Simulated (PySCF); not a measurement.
Isomers of C5H12S. Theory: PBE0-D3(BJ)/def2-SVP geometry optimisation, gas phase (PySCF 2.14.0). Energies are electronic, without zero-point or thermal terms, for one conformer each. No frequencies were run at this level. Point groups hold within 0.08 Å.

Question: Rank from lowest to highest electronic energy at this level (kJ/mol).
A. `[CH3:1][CH2:2][CH2:3][CH2:4][S:5][CH3:6]` with C1–C2–C3–C4 178°, C2–C3–C4–S5 -62°, C3–C4–S5–C6 -69° (butyl methyl sulfide)
B. `[CH3:1][CH2:2][S:3][CH:4]([CH3:5])[CH3:6]` with C1–C2–S3–C4 66°, C2–S3–C4–C5 64° (ethyl isopropyl sulfide)
C. `[CH3:1][CH2:2][CH2:3][CH2:4][CH2:5][SH:6]` with C1–C2–C3–C4 180°, C2–C3–C4–C5 179°, C3–C4–C5–S6 177°, C4–C5–S6–H 63°
D. `[CH3:1][C:2]([CH3:3])([CH3:4])[CH2:5][SH:6]` with C2–C5–S6–H 75° (neopentyl mercaptan)

Answer: D (0.0), C (11.6), B (12.2), A (18.9).

As drawn, the lowest has an S–H bond and a quaternary carbon, which the highest lacks. Neighbours about 10 kJ/mol apart or less (CCCCCS and CCSC(C)C; CCSC(C)C and CCCCSC) can change places with a better method, another conformer or zero-point energy.

```tsv
SMILES	E (Eh)	E rel (kJ/mol)	dipole (D)	point group	A, B, C (MHz)
CC(C)(C)CS	-595.32063	0.0	1.54	–	4336, 1693, 1687
CCCCCS	-595.31621	11.6	1.73	–	14464, 792.3, 772.2
CCSC(C)C	-595.31599	12.2	1.59	C1	4314, 1742, 1553
CCCCSC	-595.31341	18.9	1.51	C1	5216, 1305, 1247
```

Question: As an exercise, what shares would exp(−E/RT) give at 500 K from these electronic energies alone (no entropy, no degeneracies)?

Answer: RT = 4.157 kJ/mol: CC(C)(C)CS 88.9 %, CCCCCS 5.5 %, CCSC(C)C 4.7 %, CCCCSC 0.9 %.

Time and hardware: 4 timed runs behind this (PBE0-D3(BJ)/def2-SVP geometry optimisation; inputs of 18 atoms) took 43 s to 2.2 min of wall time each, on one thread of Intel Xeon Platinum 8259CL (where recorded). Some hosts were shared, so the times are rough.
